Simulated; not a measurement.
Spin states of [BCl3]+, started from a rough parent molecule geometry. Each multiplicity (2, 4) was relaxed separately from this start (or a copy with other small noise):

```xyz
4

B     -0.0323     0.0135    -0.0113
Cl     1.6562    -0.2646    -0.4151
Cl    -0.5965    -0.6823     1.4732
Cl    -1.0274     0.9334    -1.0468
```

Charge 1. Energies are electronic, without zero-point terms. Only these multiplicities were tried. The multiplicity alone is fixed; the spatial state is the one that the search reached.

Problem. What spin state does PBE0/def2-TZVP (unrestricted) prefer here?

Solution. Doublet < quartet. The doublet lies lowest; the quartet follows 104.4 kcal/mol above it.

```
state    ΔE (kcal/mol)  <S²>  point group                                               bonding  Hessian
-------  -------------  ----  -----------  ----------------------------------------------------  -------
doublet            0.0  0.76          C2v  same bonds, planar with angles of 98°, 131° and 131°  minimum
quartet          104.4  3.76           Cs         same bonds, pyramidal, angles summing to 298°  minimum
```

- doublet: distances B1–Cl2 1.761 Å, B1–Cl3 1.761 Å, B1–Cl4 1.664 Å; angles at B1 98, 131, 131°.
- quartet: distances B1–Cl2 1.830 Å, B1–Cl3 1.875 Å, B1–Cl4 1.830 Å; angles at B1 90, 90, 117°.
